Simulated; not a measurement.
**C₄N radical: geometry at several levels**

Wanted for C₄N radical: geometry at several levels. Spin multiplicity 2.

Computed with an electronic-structure code (the levels named in each step, unless a step's input says otherwise).

## Step 1: The system as given

Bond lengths: C1–C2 1.297 Å, C2–C3 1.267 Å, C3–C4 1.330 Å, C4–N5 1.163 Å. Angles: C1–C2–C3 180.0°, C2–C3–C4 180.0°, C3–C4–N5 180.0°.

As a file:

```xyz
5

C     0.0000    0.0000   -2.5626
C     0.0000    0.0000   -1.2651
C     0.0000    0.0000    0.0016
C     0.0000    0.0000    1.3317
N     0.0000    0.0000    2.4944
```

## Step 2: A rough first relaxation, PBE-D4/def2-SVP

This run stands in another session on the same molecule. It ended at:

```xyz
5

C     0.0000    0.0000   -2.6109
C     0.0000    0.0000   -1.2776
C     0.0000    0.0000    0.0024
C     0.0000    0.0000    1.3469
N     0.0000    0.0000    2.5392
```

## Step 3: Relaxation, r2SCAN-D4/def2-TZVPP

input.yaml

```yaml
crystal:
  periodic: [false, false, false]
  atoms:
    - { symbol: C, position_ang: [0.0, 0.0, -2.61089181] }
    - { symbol: C, position_ang: [0.0, 0.0, -1.27763699] }
    - { symbol: C, position_ang: [0.0, 0.0, 0.00241901] }
    - { symbol: C, position_ang: [0.0, 0.0, 1.34688989] }
    - { symbol: "N", position_ang: [0.0, 0.0, 2.53921991] }
magnetization:
  spin_polarized: true
  initial_magnetization: 1
basis:
  gaussian: { orbitals: def2-TZVPP }
hamiltonian:
  xc: r2scan
  dispersion: d4
relax:
  f_tol: 0.002
  max_steps: 150
```

Started as:

```
> dft run input.yaml --threads 4 --pin off --max-ram 10240MiB --backend cpu --events-out ev --progress --plain --runs-dir out
```

Output, shortened:

```text
Warning: RAYON_NUM_THREADS=4 ignored (pool sized by the plan → 4); use --threads N
[...]
Functional definition: r2SCAN
[...]
875 factors; their error is unknown
[...]
mean field -5629.55098935 eV, -206.8821830121 hartree, gradient 9.4e-6 eV, S^2 0.783419; 7 other end points of the search recorded, 0 dependent functions left out
[...]
reference -5629.55100040 eV, -206.8821834178 hartree; 16, 15 occupied and 139, 140 virtual orbitals, 875 factors
relax step   1: F+E_penalty+E_count = -5629.57428403 eV  Δ(F+E_penalty+E_count) = +0.000e0 eV  max|allowed force component| = 1.797e0 eV/Å  Δτ_max = 0.0000 Å  (243 SCF iters, accepted)
[...]
relax step   3: F+E_penalty+E_count = -5629.61831974 eV  Δ(F+E_penalty+E_count) = -8.902e-4 eV  max|allowed force component| = 2.266e-2 eV/Å  Δτ_max = 0.0052 Å  (73 SCF iters, accepted)
[...]
relax step   4: F+E_penalty+E_count = -5629.61832287 eV  Δ(F+E_penalty+E_count) = -3.130e-6 eV  max|allowed force component| = 1.569e-3 eV/Å  Δτ_max = 0.0002 Å  (74 SCF iters, accepted)
875 factors; their error is unknown
[...]
mean field -5629.59486850 eV, -206.8837955410 hartree, gradient 5.3e-6 eV, S^2 0.779633; 8 other end points of the search recorded, 0 dependent functions left out
[...]
reference -5629.59487951 eV, -206.8837959456 hartree; 16, 15 occupied and 139, 140 virtual orbitals, 875 factors
Total energy: -5629.61833388 eV, -206.8846578778 hartree
Atom 0 at     0.000000    -0.000000    -2.578791 Å, force    -0.000000    -0.000000     0.000865 eV/Å
Atom 1 at    -0.000000     0.000000    -1.259041 Å, force    -0.000000    -0.000000    -0.001569 eV/Å
Atom 2 at    -0.000000     0.000000     0.000294 Å, force     0.000000     0.000000     0.000899 eV/Å
Atom 3 at    -0.000000     0.000000     1.331798 Å, force     0.000000    -0.000000    -0.000220 eV/Å
Atom 4 at     0.000000    -0.000000     2.505740 Å, force    -0.000000     0.000000     0.000026 eV/Å
Dipole moment:     0.000000     0.000000     0.112879 e Å
```

Run time: 45 s. Hardware: 4 threads of Intel Xeon Platinum 8375C at 2.90GHz (Ice Lake), shared host; peak memory 0.38 GiB.

Relaxation path:

```csv
step,E - E(step 1) (eV),largest force component (eV/Å)
1,0.0000,1.7967
2,-0.0431,0.1712
3,-0.0440,0.0227
4,-0.0440,0.0016
```

Step 1 is the start.

Before: Bond lengths: C1–C2 1.333 Å, C2–C3 1.280 Å, C3–C4 1.344 Å, C4–N5 1.192 Å. Angles: C1–C2–C3 180.0°, C2–C3–C4 180.0°, C3–C4–N5 180.0°.

After: Bond lengths: C1–C2 1.320 Å, C2–C3 1.259 Å, C3–C4 1.332 Å, C4–N5 1.174 Å. Angles: C1–C2–C3 180.0°, C2–C3–C4 180.0°, C3–C4–N5 180.0°.

## Step 4: Relaxation, B3LYP-D4/def2-TZVPP

input.yaml: that of step 3 with these lines changed.

```diff
@@ -14,3 +14,3 @@
 hamiltonian:
-  xc: r2scan
+  xc: { name: B3LYP }
   dispersion: d4
```

Started as:

```
> dft run input.yaml --threads 4 --pin off --max-ram 10240MiB --backend cpu --events-out ev --progress --plain --runs-dir out
```

Output, shortened:

```text
Warning: RAYON_NUM_THREADS=4 ignored (pool sized by the plan → 4); use --threads N
[...]
Functional definition: B3LYP
[...]
875 factors; their error is unknown
[...]
mean field -5632.86738669 eV, -207.0040583660 hartree, gradient 1.3e-5 eV, S^2 0.776426; 4 other end points of the search recorded, 0 dependent functions left out
[...]
reference -5632.86761614 eV, -207.0040667984 hartree; 16, 15 occupied and 139, 140 virtual orbitals, 875 factors
relax step   1: F+E_penalty+E_count = -5633.02027870 eV  Δ(F+E_penalty+E_count) = +0.000e0 eV  max|allowed force component| = 2.414e0 eV/Å  Δτ_max = 0.0000 Å  (130 SCF iters, accepted)
[...]
relax step   4: F+E_penalty+E_count = -5633.08690842 eV  Δ(F+E_penalty+E_count) = -9.293e-6 eV  max|allowed force component| = 3.473e-3 eV/Å  Δτ_max = 0.0005 Å  (67 SCF iters, accepted)
[...]
relax step   5: F+E_penalty+E_count = -5633.08690851 eV  Δ(F+E_penalty+E_count) = -9.208e-8 eV  max|allowed force component| = 2.015e-4 eV/Å  Δτ_max = 0.0000 Å  (67 SCF iters, accepted)
875 factors; their error is unknown
[...]
mean field -5632.93245571 eV, -207.0064496084 hartree, gradient 2.0e-5 eV, S^2 0.772555; 5 other end points of the search recorded, 0 dependent functions left out
[...]
reference -5632.93268405 eV, -207.0064579998 hartree; 16, 15 occupied and 139, 140 virtual orbitals, 875 factors
Total energy: -5633.08713685 eV, -207.0121340357 hartree
Atom 0 at    -0.000000     0.000000    -2.574550 Å, force    -0.000000     0.000000    -0.000188 eV/Å
Atom 1 at     0.000000     0.000000    -1.257813 Å, force     0.000000     0.000000     0.000201 eV/Å
Atom 2 at     0.000000    -0.000000    -0.003611 Å, force     0.000000    -0.000000     0.000032 eV/Å
Atom 3 at    -0.000000    -0.000000     1.334409 Å, force    -0.000000    -0.000000     0.000139 eV/Å
Atom 4 at    -0.000000     0.000000     2.501566 Å, force     0.000000     0.000000    -0.000184 eV/Å
Dipole moment:     0.000000     0.000000     0.072698 e Å
```

It took 28 s on 4 threads of Intel Xeon Platinum 8375C at 2.90GHz (Ice Lake), shared host; peak memory 0.36 GiB.

Relaxation path:

```csv
step,E - E(step 1) (eV),largest force component (eV/Å)
1,0.0000,2.4140
2,-0.0653,0.3770
3,-0.0666,0.0218
4,-0.0666,0.0035
5,-0.0666,0.0002
```

Step 1 is the start.

Before: Bond lengths: C1–C2 1.333 Å, C2–C3 1.280 Å, C3–C4 1.344 Å, C4–N5 1.192 Å. Angles: C1–C2–C3 180.0°, C2–C3–C4 180.0°, C3–C4–N5 180.0°.

After: Bond lengths: C1–C2 1.317 Å, C2–C3 1.254 Å, C3–C4 1.338 Å, C4–N5 1.167 Å. Angles: C1–C2–C3 180.0°, C2–C3–C4 180.0°, C3–C4–N5 180.0°.

## Step 5: Geometries side by side

```tsv
level	C1–C2 (Å)	C2–C3 (Å)	C3–C4 (Å)	rotational constants (MHz)	dipole (D)	CPU time
r2SCAN-D4/def2-TZVPP	1.3198	1.2593	1.3315	2434.1	0.54	2.8 min
B3LYP-D4/def2-TZVPP	1.3167	1.2542	1.3380	2440.1	0.35	99 s
```

Constants are for the commonest isotopes at the equilibrium geometry; times are CPU times of the relaxations.

## Step 6: What came out

| quantity | value |
| --- | --- |
| C1–C2 at B3LYP-D4/def2-TZVPP | 1.317 Å |
| C2–C3 at B3LYP-D4/def2-TZVPP | 1.254 Å |
| C3–C4 at B3LYP-D4/def2-TZVPP | 1.338 Å |

In words: The C1–C2 distance spreads over 0.003 Å, from B3LYP-D4/def2-TZVPP (shortest) to r2SCAN-D4/def2-TZVPP.
